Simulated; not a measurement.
# RPA@PBE/def2-SVP run of C3H8O2 (1,3-propanediol)

Aim: the vertical singlet–triplet gap of C3H8O2 (1,3-propanediol) at RPA@PBE/def2-SVP, from 2 runs. 

The results are computed with an electronic-structure code.

30 further runs of the same task are left out: 30 set aside as unsound or not needed. Runs told in other sessions of the task aren't counted.

## (1) The system as given

The species is C3H8O2 (13 atoms), meant as a singlet with charge 0. As SMILES, `OCCCO`. The coordinates come from a PBE0-D4/def2-TZVP relaxation. This is one conformer, not always the lowest.

Bond lengths: O1–C2 1.414 Å, C2–C3 1.517 Å, C3–C4 1.517 Å, C4–O5 1.413 Å, O1–H6 0.961 Å, C2–H7 1.098 Å, C2–H8 1.094 Å, C3–H9 1.095 Å, C3–H10 1.099 Å, C4–H11 1.097 Å, C4–H12 1.094 Å, O5–H13 0.960 Å. Some angles: O1–C2–C3 113.3°, C2–C3–C4 113.0°, C3–C4–O5 112.8°, O1–C2–H7 110.9°, O1–C2–H8 105.5°, C3–C2–H7 109.9°, C3–C2–H8 110.0°, C2–O1–H6 108.2°, C2–C3–H9 109.3°, C2–C3–H10 109.2°.

## (2) The energy at RPA@PBE/def2-SVP

File input.yaml:

```yaml
crystal:
  periodic: [false, false, false]
  atoms:
    - {symbol: O, position_ang: [-1.700630, -0.003470, 1.174870]}
    - {symbol: C, position_ang: [-0.319630, -0.261510, 1.337730]}
    - {symbol: C, position_ang: [0.526130, 0.253050, 0.188020]}
    - {symbol: C, position_ang: [0.198030, -0.412790, -1.135130]}
    - {symbol: O, position_ang: [1.011020, 0.045840, -2.196220]}
    - {symbol: H, position_ang: [-1.833810, 0.947480, 1.200030]}
    - {symbol: H, position_ang: [0.046680, 0.152680, 2.286240]}
    - {symbol: H, position_ang: [-0.231950, -1.349500, 1.408190]}
    - {symbol: H, position_ang: [1.584880, 0.091560, 0.416950]}
    - {symbol: H, position_ang: [0.389740, 1.340160, 0.097900]}
    - {symbol: H, position_ang: [-0.866850, -0.287680, -1.364810]}
    - {symbol: H, position_ang: [0.386640, -1.487450, -1.061070]}
    - {symbol: H, position_ang: [0.809710, 0.971640, -2.352680]}
basis:
  gaussian:
    orbitals: def2-SVP
hamiltonian:
  xc: pbe
accuracy: high
correlation:
  method: rpa
  frozen_orbitals: {C: 1, H: 0, O: 1}
```

The run is started by

```console
$ dft run input.yaml --threads 1 --pin off --max-ram 3480MiB --events-out events.jsonl --progress --plain --runs-dir runs
```

Output:

```text
Warning: RAYON_NUM_THREADS=1 ignored (pool sized by the plan → 1); use --threads N
Functional definition: PBE
  name "PBE"
  parameter kappa = 0.804
  parameter beta = 0.06672455060314922
  exchange = pbe_x(kappa = kappa, mu = beta*pi^2/3)
  correlation = pbe_c(beta = beta)
2729 factors; integrals over basis functions are off by at most 3.7e-9 eV
mean field evaluation 1: about -7309.7145 eV, gradient 7.1e1 eV
mean field evaluation 2: about -7309.6973 eV, gradient 7.1e1 eV
mean field evaluation 4: about -7320.5094 eV, gradient 1.0e1 eV
mean field evaluation 8: about -7320.7068 eV, gradient 9.5e-1 eV
mean field evaluation 16: about -7320.7087 eV, gradient 3.6e-5 eV
mean field -7320.70865231 eV, -269.0310808178 hartree, gradient 6.2e-8 eV, S^2 0.000000; 0 other end points of the search recorded, 0 dependent functions left out
5 core orbitals not correlated: weight in the atoms' cores, before any rotation towards them, 1.000 or more for the frozen orbitals, at most 0.000 for the correlated occupied ones
reference -7285.24292075 eV, -267.7277392227 hartree; 16, 16 occupied and 89, 89 virtual orbitals, 2729 factors
Total energy: -7319.86341774 eV, -269.0000190203 hartree
```

It took 23 s on 1 thread of Arm Neoverse V1, shared host; peak memory 0.54 GiB.

## (3) The triplet, same level

File run.yaml:

```yaml
basis:
  gaussian: {orbitals: def2-SVP}
crystal:
  periodic: [false, false, false]
  atoms:
    - {symbol: O, position_ang: [-1.700630, -0.003470, 1.174870]}
    - {symbol: C, position_ang: [-0.319630, -0.261510, 1.337730]}
    - {symbol: C, position_ang: [0.526130, 0.253050, 0.188020]}
    - {symbol: C, position_ang: [0.198030, -0.412790, -1.135130]}
    - {symbol: O, position_ang: [1.011020, 0.045840, -2.196220]}
    - {symbol: H, position_ang: [-1.833810, 0.947480, 1.200030]}
    - {symbol: H, position_ang: [0.046680, 0.152680, 2.286240]}
    - {symbol: H, position_ang: [-0.231950, -1.349500, 1.408190]}
    - {symbol: H, position_ang: [1.584880, 0.091560, 0.416950]}
    - {symbol: H, position_ang: [0.389740, 1.340160, 0.097900]}
    - {symbol: H, position_ang: [-0.866850, -0.287680, -1.364810]}
    - {symbol: H, position_ang: [0.386640, -1.487450, -1.061070]}
    - {symbol: H, position_ang: [0.809710, 0.971640, -2.352680]}
magnetization: {spin_polarized: true, initial_magnetization: 2}
hamiltonian: {xc: pbe}
correlation: {method: rpa, frozen_orbitals: {C: 1, H: 0, O: 1}}
accuracy: high
```

The run is started by

```console
$ dft run run.yaml --threads 1 --pin off --max-ram 3480MiB --events-out events.jsonl --progress --plain --runs-dir runs
```

Output:

```text
Warning: RAYON_NUM_THREADS=1 ignored (pool sized by the plan → 1); use --threads N
[... 6 set-up lines as earlier in the session ...]
2729 factors; integrals over basis functions are off by at most 3.7e-9 eV
mean field evaluation 1: about -7303.0737 eV, gradient 4.6e1 eV
mean field evaluation 2: about -7303.0573 eV, gradient 4.6e1 eV
mean field evaluation 4: about -7303.9902 eV, gradient 3.8e1 eV
mean field evaluation 8: about -7313.5058 eV, gradient 9.6e0 eV
mean field evaluation 16: about -7314.2383 eV, gradient 5.9e-2 eV
mean field evaluation 32: about -7310.9765 eV, gradient 1.5e1 eV
mean field evaluation 64: about -7313.5625 eV, gradient 3.7e-1 eV
mean field evaluation 96: about -7314.2382 eV, gradient 4.9e-2 eV
mean field evaluation 128: about -7300.6047 eV, gradient 4.9e1 eV
mean field -7314.23827772 eV, -268.7932989373 hartree, gradient 3.9e-8 eV, S^2 2.001925; 8 other end points of the search recorded, 0 dependent functions left out
5 core orbitals not correlated: weight in the atoms' cores, before any rotation towards them, 1.000 or more for the frozen orbitals, at most 0.000 for the correlated occupied ones
reference -7275.58797909 eV, -267.3729266609 hartree; 17, 15 occupied and 88, 90 virtual orbitals, 2729 factors
Total energy: -7312.81550649 eV, -268.7410130591 hartree
```

It took 88 s on 1 thread of Arm Neoverse V1, shared host; peak memory 0.79 GiB.

## (4) What came out

Level: RPA@PBE/def2-SVP, 5 core orbitals frozen.

```
                                        quantity          value
                           singlet: total energy  -269.00002 Eh
       singlet: RPA correlation energy (valence)    -1272.3 mEh
                           triplet: total energy  -268.74101 Eh
       triplet: RPA correlation energy (valence)    -1368.1 mEh
      triplet: ⟨S²⟩ of the reference determinant          2.002
vertical energy of the triplet above the singlet       7.048 eV
```

In words: At this shape the triplet lies 7.05 eV (163 kcal/mol) above the singlet.
